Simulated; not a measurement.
**One shape, several levels: singlet AlO+**

Aim: a comparison of 6 runs (HF/3-21G, B2PLYP/3-21G, PBE0/6-31G, wB97X/3-21G, MP2/6-31G, CCSD(T)/3-21G) of singlet AlO+. 

Program for the calculation: unnamed code.

**1. The system as given**

AlO+ has 2 atoms, charge +1, and is taken as a singlet. As SMILES of the parent species, `[O]=[Al]`. The shape comes from GFN2-xTB, which is rough for such elements, and wasn't checked as a minimum. That shape belongs to the parent species and isn't relaxed for this state.

Bond lengths: O1–Al2 1.570 Å.

**2. The energy at HF/3-21G (run 1)**

File input.yaml:

```yaml
crystal:
  periodic: [false, false, false]
  atoms:
    - symbol: O
      position_ang: [0.000000, 0.000000, 0.000000]
    - symbol: Al
      position_ang: [0.000000, 0.000000, 1.570050]
basis:
  gaussian:
    orbitals: 3-21G.json
hamiltonian:
  xc: hf
accuracy: high
total_charge: 1
```

The basis set 3-21G is read from a file made from the Basis Set Exchange's data (not shown).

Started as:

```bash
$ dft run input.yaml --threads 1 --pin off --max-ram 2610MiB --events-out events.jsonl --progress --plain --runs-dir runs
```

Log:

```text
Warning: RAYON_NUM_THREADS=1 ignored (pool sized by the plan → 1); use --threads N
Functional definition: HF
  name "HF"
  exchange = exact_x
  correlation = 0
411 factors; integrals over basis functions are off by at most 4.9e-9 eV
mean field evaluation 1: about -8543.7863 eV, gradient 8.9e1 eV
mean field evaluation 2: about -8543.7881 eV, gradient 8.9e1 eV
mean field evaluation 4: about -8558.7574 eV, gradient 2.4e1 eV
mean field evaluation 8: about -8561.0697 eV, gradient 8.7e-1 eV
mean field evaluation 16: about -8561.0691 eV, gradient 1.9e-8 eV
mean field evaluation 32: about -8551.8509 eV, gradient 3.3e1 eV
mean field -8561.06911945 eV, -314.6134872386 hartree, gradient 1.9e-8 eV, S^2 0.000000; 0 other end points of the search recorded, 0 dependent functions left out
reference -8561.06911945 eV, -314.6134872386 hartree; 10, 10 occupied and 12, 12 virtual orbitals, 411 factors
Total energy: -8561.06911945 eV, -314.6134872386 hartree
```

Run time: 0.08 s. Hardware: 1 thread of AMD EPYC 9R45 (Zen 5), shared host.

**3. A single-point energy at B2PLYP/3-21G (run 2)**

File molecule.yaml:

```yaml
basis:
  gaussian: {orbitals: 3-21G.json}
crystal:
  periodic: [false, false, false]
  atoms:
    - symbol: O
      position_ang: [0.000000, 0.000000, 0.000000]
    - symbol: Al
      position_ang: [0.000000, 0.000000, 1.570050]
total_charge: 1
hamiltonian: {xc: {name: B2PLYP}}
correlation: {frozen_orbitals: {Al: 5, O: 1}}
accuracy: high
```

The basis set 3-21G is read from a file made from the Basis Set Exchange's data (not shown).

Started as:

```bash
$ dft run molecule.yaml --threads 1 --pin off --max-ram 2610MiB --events-out events.jsonl --progress --plain --runs-dir runs
```

Log, shortened:

```text
Warning: RAYON_NUM_THREADS=1 ignored (pool sized by the plan → 1); use --threads N
Functional definition: B2PLYP
  name "B2PLYP"
[...]
411 factors; integrals over basis functions are off by at most 4.9e-9 eV
[...]
mean field -8577.50057464 eV, -315.2173320793 hartree, gradient 9.5e-9 eV, S^2 0.000000; 0 other end points of the search recorded, 0 dependent functions left out; unrestricted orbitals would lower it
6 core orbitals not correlated: weight in the atoms' cores, before any rotation towards them, 1.000 or more for the frozen orbitals, at most 0.000 for the correlated occupied ones
reference -8577.50059152 eV, -315.2173326996 hartree; 4, 4 occupied and 12, 12 virtual orbitals, 411 factors
second order -8.44073003 eV of doubles, -0.00000000 eV of singles
Total energy: -8579.77958863 eV, -315.3010842985 hartree
```

Wall time 0.36 s (1 thread of AMD EPYC 9R45 (Zen 5), shared host).

Runs 3 to 5 aren't shown in full; the table further down has their settings and results.

**4. A single-point energy at CCSD(T)/3-21G (run 6)**

File molecule.yaml:

```yaml
basis:
  gaussian: {orbitals: 3-21G.json}
crystal:
  periodic: [false, false, false]
  atoms:
    - {symbol: O, position_ang: [0.000000, 0.000000, 0.000000]}
    - {symbol: Al, position_ang: [0.000000, 0.000000, 1.570050]}
total_charge: 1
correlation: {method: ccsd_t, frozen_orbitals: {Al: 5, O: 1}}
accuracy: high
scf: {omitted_lower_state_checks: [cluster_reference, increment]}
```

The basis set 3-21G is read from a file made from the Basis Set Exchange's data (not shown).

Started as:

```bash
$ dft run molecule.yaml --threads 1 --pin off --max-ram 2610MiB --events-out events.jsonl --progress --plain --runs-dir runs
```

Log, shortened:

```text
Warning: RAYON_NUM_THREADS=1 ignored (pool sized by the plan → 1); use --threads N
[... 2 set-up lines as earlier in the session ...]
[...]
411 factors; integrals over basis functions are off by at most 4.9e-9 eV
[...]
mean field -8561.06911945 eV, -314.6134872386 hartree, gradient 1.9e-8 eV, S^2 0.000000; 5 other end points of the search recorded, 0 dependent functions left out; unrestricted orbitals would lower it
6 core orbitals not correlated: weight in the atoms' cores, before any rotation towards them, 1.000 or more for the frozen orbitals, at most 0.000 for the correlated occupied ones
reference -8561.06911945 eV, -314.6134872386 hartree; 4, 4 occupied and 12, 12 virtual orbitals, 411 factors
second order -5.43931251 eV of doubles, -0.00000000 eV of singles
cycle   1  -4.68101137 eV  change    4.3e-1 eV  update   1.7e-1
[...]
cycle  25  -5.44394009 eV  change  -3.9e-10 eV  update  2.0e-10
perturbative correction -0.38157251 eV, -0.0140225310 hartree
WARN: these amplitudes may be one of several solutions (largest doubles amplitude 0.29, level shift 1.43 eV)
Total energy: -8566.89463204 eV, -314.8275708777 hartree
Checks for a lower state left out: cluster_reference, increment
```

Run time: 0.14 s. Hardware: 1 thread of AMD EPYC 9R45 (Zen 5), shared host.

**5. All runs side by side**

```csv
run,level,frozen core orbitals,energy (Eh),wall time
1,HF/3-21G,–,-314.613487,0.08 s
2,B2PLYP/3-21G,6,-315.301084,0.36 s
3,PBE0/6-31G,–,-316.968277,0.3 s
4,wB97X/3-21G,–,-315.431644,1.1 s
5,MP2/6-31G,6,-316.486768,0.14 s
6,CCSD(T)/3-21G,6,-314.827571,0.14 s
```

**6. Summary of results**

| quantity | value |
| --- | --- |
| run 6: total energy | -314.82757 Eh |
| run 6: correlation energy (6 core orbitals frozen) | -214.1 mEh |
| run 6: (T) correction | -14.02 mEh |
| run 6: T1 diagnostic | 0.057 |

In words: Totals of different functionals can't be ranked against each other. In run 6 the T1 diagnostic is large, so a single reference may not serve. All runs together took 2.1 s, the longest 1.1 s.
